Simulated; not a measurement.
Job for the program: R-CCSD(T)/cc-pVTZ on CHN (SMILES C#N).

Input:
```yaml
crystal:
  periodic: [false, false, false]
  atoms:
    - {symbol: C, position_ang: [-0.00000000, -0.00000000, -0.49688465]}
    - {symbol: N, position_ang: [0.00000000, 0.00000000, 0.64927711]}
    - {symbol: H, position_ang: [-0.00000000, -0.00000000, -1.56363187]}
basis:
  gaussian:
    orbitals: cc-pVTZ
magnetization: {spin_polarized: false}
correlation: {method: ccsd_t, electrons: outside_noble_gas}
accuracy: high
relax: {f_tol: 0.0005, max_steps: 60}
scf: {lower_state_search: off}
output: {forces: true}
```

The log:

```
WARN dft: RAYON_NUM_THREADS=2 ignored (pool sized by the plan → 2); use --threads N
Functional definition: HF
these checks for a lower state are left out or cut short: starts, cluster_reference, orbital_swaps, neighbouring_geometries, increment
integrals: 0.12 GiB planned
1138 factors; integrals over basis functions are off by at most 1.6e-9 eV
mean field: 0.12 GiB planned
mean field evaluation 1: about -2526.3469 eV, gradient 2.7e1 eV
mean field evaluation 2: about -2526.3478 eV, gradient 2.7e1 eV
mean field evaluation 4: about -2528.1515 eV, gradient 2.6e0 eV
mean field evaluation 8: about -2528.1809 eV, gradient 6.2e-2 eV
mean field -2528.18095786 eV, -92.9089365388 hartree, gradient 4.3e-8 eV, S^2 0.000000; 0 other end points of the search recorded, 0 dependent functions left out
2 core orbitals not correlated
reference -2528.18095786 eV, -92.9089365388 hartree; 5, 5 occupied and 67, 67 virtual orbitals, 1138 factors
densities: 0.37 GiB planned
second order -9.35472986 eV of doubles, -0.00000000 eV of singles
coupled cluster: 0.31 GiB planned
cycle   1  -9.08681642 eV  change    2.7e-1 eV  update   8.0e-2
cycle   2  -9.40519843 eV  change   -3.2e-1 eV  update   2.5e-2
cycle   3  -9.47096388 eV  change   -6.6e-2 eV  update   1.1e-2
cycle   4  -9.47187277 eV  change   -9.1e-4 eV  update   2.8e-3
cycle   5  -9.47472335 eV  change   -2.9e-3 eV  update   1.1e-3
cycle   6  -9.47520200 eV  change   -4.8e-4 eV  update   2.5e-4
cycle   7  -9.47524299 eV  change   -4.1e-5 eV  update   5.5e-5
cycle   8  -9.47527716 eV  change   -3.4e-5 eV  update   1.4e-5
cycle   9  -9.47527688 eV  change    2.8e-7 eV  update   3.5e-6
cycle  10  -9.47527553 eV  change    1.4e-6 eV  update   9.8e-7
cycle  11  -9.47527580 eV  change   -2.7e-7 eV  update   3.3e-7
cycle  12  -9.47527578 eV  change    1.6e-8 eV  update   1.1e-7
cycle  13  -9.47527581 eV  change   -3.0e-8 eV  update   4.6e-8
cycle  14  -9.47527583 eV  change   -1.1e-8 eV  update   2.4e-8
cycle  15  -9.47527523 eV  change    5.9e-7 eV  update   1.1e-7
cycle  16  -9.47527520 eV  change    3.3e-8 eV  update   3.3e-8
cycle  17  -9.47527515 eV  change    5.3e-8 eV  update   1.1e-8
cycle  18  -9.47527515 eV  change   -5.4e-9 eV  update   3.2e-9
cycle  19  -9.47527515 eV  change    1.9e-9 eV  update  7.8e-10
cycle  20  -9.47527515 eV  change   5.9e-10 eV  update  2.4e-10
perturbative correction -0.48026668 eV, -0.0176494751 hartree
the calculation of the forces begins
relax step   1: F+E_penalty+E_count = -2538.13649969 eV  Δ(F+E_penalty+E_count) = +0.000e0 eV  max|allowed force component| = 1.694e0 eV/Å  Δτ_max = 0.0000 Å  (46 SCF iters, accepted)
these checks for a lower state are left out or cut short: starts, cluster_reference, orbital_swaps, neighbouring_geometries, increment
integrals: 0.12 GiB planned
1138 factors; integrals over basis functions are off by at most 1.7e-9 eV
mean field: 0.12 GiB planned
mean field evaluation 16: about -2528.1204 eV, gradient 1.4e0 eV
mean field -2528.12546964 eV, -92.9068973842 hartree, gradient 4.6e-8 eV, S^2 0.000000; 0 other end points of the search recorded, 0 dependent functions left out
2 core orbitals not correlated
reference -2528.12546964 eV, -92.9068973842 hartree; 5, 5 occupied and 67, 67 virtual orbitals, 1138 factors
densities: 0.37 GiB planned
second order -9.43163952 eV of doubles, -0.00000000 eV of singles
coupled cluster: 0.31 GiB planned
cycle   1  -9.12455527 eV  change    3.1e-1 eV  update   8.3e-2
cycle   2  -9.45606245 eV  change   -3.3e-1 eV  update   2.6e-2
cycle   3  -9.52513004 eV  change   -6.9e-2 eV  update   1.2e-2
cycle   4  -9.52636128 eV  change   -1.2e-3 eV  update   3.0e-3
cycle   5  -9.52955723 eV  change   -3.2e-3 eV  update   1.2e-3
cycle   6  -9.53006739 eV  change   -5.1e-4 eV  update   2.7e-4
cycle   7  -9.53011717 eV  change   -5.0e-5 eV  update   6.0e-5
cycle   8  -9.53015567 eV  change   -3.8e-5 eV  update   1.5e-5
cycle   9  -9.53015528 eV  change    3.9e-7 eV  update   4.0e-6
cycle  10  -9.53015299 eV  change    2.3e-6 eV  update   1.2e-6
cycle  11  -9.53015420 eV  change   -1.2e-6 eV  update   4.8e-7
cycle  12  -9.53015402 eV  change    1.8e-7 eV  update   1.7e-7
cycle  13  -9.53015399 eV  change    3.0e-8 eV  update   6.4e-8
cycle  14  -9.53015409 eV  change   -9.3e-8 eV  update   3.7e-8
cycle  15  -9.53015411 eV  change   -2.2e-8 eV  update   2.4e-8
cycle  16  -9.53015366 eV  change    4.5e-7 eV  update   1.1e-7
cycle  17  -9.53015365 eV  change    7.1e-9 eV  update   3.3e-8
cycle  18  -9.53015360 eV  change    5.6e-8 eV  update   1.1e-8
cycle  19  -9.53015359 eV  change    6.5e-9 eV  update   4.1e-9
cycle  20  -9.53015359 eV  change  -4.5e-10 eV  update   2.0e-9
cycle  21  -9.53015359 eV  change  -5.8e-10 eV  update   1.2e-9
cycle  22  -9.53015359 eV  change   -1.0e-9 eV  update  2.8e-10
perturbative correction -0.49236762 eV, -0.0180941765 hartree
the calculation of the forces begins
relax step   2: F+E_penalty+E_count = -2538.14799085 eV  Δ(F+E_penalty+E_count) = -1.149e-2 eV  max|allowed force component| = 4.896e-2 eV/Å  Δτ_max = 0.0093 Å  (41 SCF iters, accepted)
these checks for a lower state are left out or cut short: starts, cluster_reference, orbital_swaps, neighbouring_geometries, increment
integrals: 0.12 GiB planned
1138 factors; integrals over basis functions are off by at most 1.7e-9 eV
mean field: 0.12 GiB planned
mean field evaluation 32: about -2528.1265 eV, gradient 1.7e-8 eV
mean field -2528.12646623 eV, -92.9069340084 hartree, gradient 1.7e-8 eV, S^2 0.000000; 0 other end points of the search recorded, 0 dependent functions left out
2 core orbitals not correlated
reference -2528.12646623 eV, -92.9069340084 hartree; 5, 5 occupied and 67, 67 virtual orbitals, 1138 factors
densities: 0.37 GiB planned
second order -9.43043470 eV of doubles, -0.00000000 eV of singles
coupled cluster: 0.31 GiB planned
cycle   1  -9.12400470 eV  change    3.1e-1 eV  update   8.3e-2
cycle   2  -9.45530861 eV  change   -3.3e-1 eV  update   2.6e-2
cycle   3  -9.52433321 eV  change   -6.9e-2 eV  update   1.2e-2
cycle   4  -9.52555915 eV  change   -1.2e-3 eV  update   3.0e-3
cycle   5  -9.52874915 eV  change   -3.2e-3 eV  update   1.2e-3
cycle   6  -9.52926101 eV  change   -5.1e-4 eV  update   2.7e-4
cycle   7  -9.52930894 eV  change   -4.8e-5 eV  update   6.0e-5
cycle   8  -9.52934754 eV  change   -3.9e-5 eV  update   1.5e-5
cycle   9  -9.52934727 eV  change    2.7e-7 eV  update   4.0e-6
cycle  10  -9.52934516 eV  change    2.1e-6 eV  update   1.2e-6
cycle  11  -9.52934604 eV  change   -8.8e-7 eV  update   4.8e-7
cycle  12  -9.52934598 eV  change    6.8e-8 eV  update   1.7e-7
cycle  13  -9.52934601 eV  change   -3.8e-8 eV  update   5.7e-8
cycle  14  -9.52934605 eV  change   -3.6e-8 eV  update   3.2e-8
cycle  15  -9.52934601 eV  change    3.7e-8 eV  update   1.6e-8
cycle  16  -9.52934539 eV  change    6.2e-7 eV  update   1.4e-7
cycle  17  -9.52934534 eV  change    4.8e-8 eV  update   4.9e-8
cycle  18  -9.52934526 eV  change    8.4e-8 eV  update   1.8e-8
cycle  19  -9.52934525 eV  change    1.1e-8 eV  update   7.0e-9
cycle  20  -9.52934524 eV  change    7.0e-9 eV  update   3.2e-9
cycle  21  -9.52934524 eV  change    2.9e-9 eV  update   1.3e-9
cycle  22  -9.52934524 eV  change  -9.3e-10 eV  update  2.9e-10
perturbative correction -0.49218777 eV, -0.0180875670 hartree
the calculation of the forces begins
relax step   3: F+E_penalty+E_count = -2538.14799925 eV  Δ(F+E_penalty+E_count) = -8.394e-6 eV  max|allowed force component| = 5.301e-3 eV/Å  Δτ_max = 0.0002 Å  (34 SCF iters, accepted)
these checks for a lower state are left out or cut short: starts, cluster_reference, orbital_swaps, neighbouring_geometries, increment
integrals: 0.12 GiB planned
1138 factors; integrals over basis functions are off by at most 1.7e-9 eV
mean field: 0.12 GiB planned
mean field -2528.12645029 eV, -92.9069334225 hartree, gradient 2.9e-8 eV, S^2 0.000000; 0 other end points of the search recorded, 0 dependent functions left out
2 core orbitals not correlated
reference -2528.12645029 eV, -92.9069334225 hartree; 5, 5 occupied and 67, 67 virtual orbitals, 1138 factors
densities: 0.37 GiB planned
second order -9.43043395 eV of doubles, -0.00000000 eV of singles
coupled cluster: 0.31 GiB planned
cycle   1  -9.12401362 eV  change    3.1e-1 eV  update   8.3e-2
cycle   2  -9.45531938 eV  change   -3.3e-1 eV  update   2.6e-2
cycle   3  -9.52434722 eV  change   -6.9e-2 eV  update   1.2e-2
cycle   4  -9.52557239 eV  change   -1.2e-3 eV  update   3.0e-3
cycle   5  -9.52876244 eV  change   -3.2e-3 eV  update   1.2e-3
cycle   6  -9.52927441 eV  change   -5.1e-4 eV  update   2.7e-4
cycle   7  -9.52932272 eV  change   -4.8e-5 eV  update   6.0e-5
cycle   8  -9.52936045 eV  change   -3.8e-5 eV  update   1.5e-5
cycle   9  -9.52936071 eV  change   -2.6e-7 eV  update   4.0e-6
cycle  10  -9.52935866 eV  change    2.1e-6 eV  update   1.2e-6
cycle  11  -9.52935947 eV  change   -8.1e-7 eV  update   4.8e-7
cycle  12  -9.52935931 eV  change    1.6e-7 eV  update   1.7e-7
cycle  13  -9.52935950 eV  change   -1.9e-7 eV  update   6.2e-8
cycle  14  -9.52935949 eV  change    7.3e-9 eV  update   3.0e-8
cycle  15  -9.52935877 eV  change    7.2e-7 eV  update   1.1e-7
cycle  16  -9.52935875 eV  change    1.3e-8 eV  update   2.9e-8
cycle  17  -9.52935869 eV  change    6.2e-8 eV  update   9.8e-9
cycle  18  -9.52935869 eV  change   8.6e-10 eV  update   2.9e-9
cycle  19  -9.52935869 eV  change    2.1e-9 eV  update  7.7e-10
cycle  20  -9.52935869 eV  change   1.7e-10 eV  update  2.2e-10
perturbative correction -0.49219054 eV, -0.0180876687 hartree
the calculation of the forces begins
relax step   4: F+E_penalty+E_count = -2538.14799952 eV  Δ(F+E_penalty+E_count) = -2.721e-7 eV  max|allowed force component| = 1.409e-4 eV/Å  Δτ_max = 0.0001 Å  (31 SCF iters, accepted)
Total energy: -2538.14799952 eV, -93.2752185638 hartree
Atom 0 at     0.000000    -0.000000    -0.501498 Å, force    -0.000000     0.000000    -0.000052 eV/Å
Atom 1 at    -0.000000     0.000000     0.658593 Å, force     0.000000    -0.000000     0.000141 eV/Å
Atom 2 at    -0.000000    -0.000000    -1.568334 Å, force    -0.000000     0.000000    -0.000089 eV/Å
Dipole moment:    -0.000000     0.000000    -0.612105 e Å
Checks for a lower state left out: starts, cluster_reference, orbital_swaps, neighbouring_geometries, increment
```

The calculation finished and met its thresholds.

Cost: roughly 60 core-seconds.
